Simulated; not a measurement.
Antifluorite Na2Se was calculated with BLYP (PAW).

Run with plane-wave cutoff 520 eV, 8×8×8 k mesh, Fermi–Dirac smearing 0.01 eV, scalar-relativistic PAW data made under PBE.

Energies at three volumes about the minimum:

```json
[
 {"V (Å³/atom)": "26.996", "E − E_lowest (meV/atom)": "0.79"},
 {"V (Å³/atom)": "27.547", "E − E_lowest (meV/atom)": "0.00"},
 {"V (Å³/atom)": "28.098", "E − E_lowest (meV/atom)": "0.74"}
]
```

Q: Fit a parabola by hand: where is the minimum, what lattice constant follows, and what is the bulk modulus?

A: Slopes: (0.00 − 0.79)/(27.547 − 26.996) = -1.434 and (0.74 − 0.00)/(28.098 − 27.547) = 1.343 meV/Å³. Curvature E″ = 2 × (1.343 − (-1.434))/(28.098 − 26.996) = 5.040 meV/Å⁶. From the middle of the first interval, the slope vanishes at V0 = 27.2715 − (-1.434)/5.040 = 27.556 Å³/atom. B = V0 E″ = 27.556 × 5.040 meV/Å³ × 0.1602 GPa per meV/Å³ = 22.3 GPa. With 12 atoms in the cube, a = (12 × 27.556)^(1/3) = 6.915 Å. The full Birch–Murnaghan fit to all volumes gives V0 = 27.547 Å³/atom and B0 = 22.3 GPa.
